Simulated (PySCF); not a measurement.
Identify the unknown among the candidates.

All candidates are C4H7S (charge -1).

* Rotational structure: rotational constants A, B, C: 18.533, 1.405, 1.382 GHz [PBE0-D3(BJ)/def2-SVP]
* 13C NMR: chemical shifts (computed TMS as zero) by class: 168.8 (1 C), 115.3 (1 C), 33.3 (1 C), 21.5 (1 C) ppm [GIAO PBE0/pcSseg-1]
* 1H NMR: chemical shifts (computed TMS as zero) by class: 7.33 (1 H), 4.70 (1 H), 1.90 (2 H), 0.59 (3 H) ppm [GIAO PBE0/pcSseg-1]
* NMR, other nuclei: isotropic shieldings of nuclei other than C and H, by class: 485 (1 S) ppm [GIAO PBE0/pcSseg-1]

Electronic properties: PySCF, gas phase, density fitting. Levels stand in brackets. Isolated species at its PBE0-D3(BJ)/def2-SVP geometry (one conformer only). The geometry's basis has no diffuse functions, a weakness for an anion. The HOMO energy is positive, so at this level the finite basis confines the outermost electrons. No diffuse functions stand in pcSseg-1, which bears on an anion's orbital energies. NMR values are class means; diastereotopic atoms form classes of their own.

Question: Which candidate is it?
A. `CC/C=C/[S-]`
B. `C=C(C)C[S-]`
C. `C=CCC[S-]`
D. `C=C([S-])CC`

Answer: A. It is `CC/C=C/[S-]`. Numbering: `[CH3:1][CH2:2]/[CH:3]=[CH:4]/[S-:5]`. 4 carbons fall into 4 classes; from least to most shielded: alkene CH carbon [C4] (168.8 ppm), carbon bonded to 2 C and H [C3] (115.3 ppm), allylic carbon [C2] (33.3 ppm), methyl carbon [C1] (21.5 ppm). Hydrogen classes from least to most shielded: 1 H on an alkene CH carbon, C4 (7.33 ppm), 1 H on a carbon bonded to 2 C and H, C3 (4.70 ppm), 2 H on an allylic carbon, C2 (1.90 ppm), 3 H on a methyl carbon, C1 (0.59 ppm). The other shieldings belong to: 485 ppm, sulfur bonded to C [S5]. The optimised geometry has point group C1 and is an asymmetric top.

The others, at the same levels:
- `C=C([S-])CC` fails: its computed 13C shifts are 185.3 (1 C), 94.0 (1 C), 43.8 (1 C), 19.1 (1 C) ppm, 1H shifts are 4.42 (1 H), 4.04 (1 H), 1.72 (2 H), 1.09 (3 H) ppm and rotational constant A is 5.039 GHz (against 18.533 GHz).
- `C=C(C)C[S-]` fails: its computed 13C shifts are 173.6 (1 C), 97.4 (1 C), 48.8 (1 C), 25.0 (1 C) ppm, 1H shifts are 4.36 (1 H), 3.79 (1 H), 3.26 (2 H), 2.23 (3 H) ppm and rotational constant A is 7.244 GHz (against 18.533 GHz).
- `C=CCC[S-]` fails: its computed 13C shifts are 157.0 (1 C), 107.8 (1 C), 56.4 (1 C), 43.0 (1 C) ppm, 1H shifts are 5.95 (1 H), 4.59 (1 H), 4.25 (1 H), 2.52 (2 H), 2.05 (2 H) ppm and rotational constant A is 19.640 GHz (against 18.533 GHz).

Each candidate is one conformer, not necessarily the lowest. Dipoles, sizes and rotational constants follow the conformer. The torsions of the flexible species, by atom-mapped SMILES:
- `[CH3:1][CH2:2]/[CH:3]=[CH:4]/[S-:5]`: C1–C2–C3–C4 116°
- `[CH2:1]=[C:2]([S-:3])[CH2:4][CH3:5]`: C1–C2–C4–C5 -120°
- `[CH2:1]=[C:2]([CH3:3])[CH2:4][S-:5]`: C1–C2–C4–S5 -120°
- `[CH2:1]=[CH:2][CH2:3][CH2:4][S-:5]`: C1–C2–C3–C4 120°, C2–C3–C4–S5 178°

Wall-clock times with 12 atoms in the input: PBE0/pcSseg-1 NMR shielding (4 runs), 9.3 to 17 s each; PBE0-D3(BJ)/def2-SVP geometry optimisation (4 runs), 20 to 50 s each. They ran on one thread (processor not recorded). The times give a sense of scale, and aren't a controlled comparison.
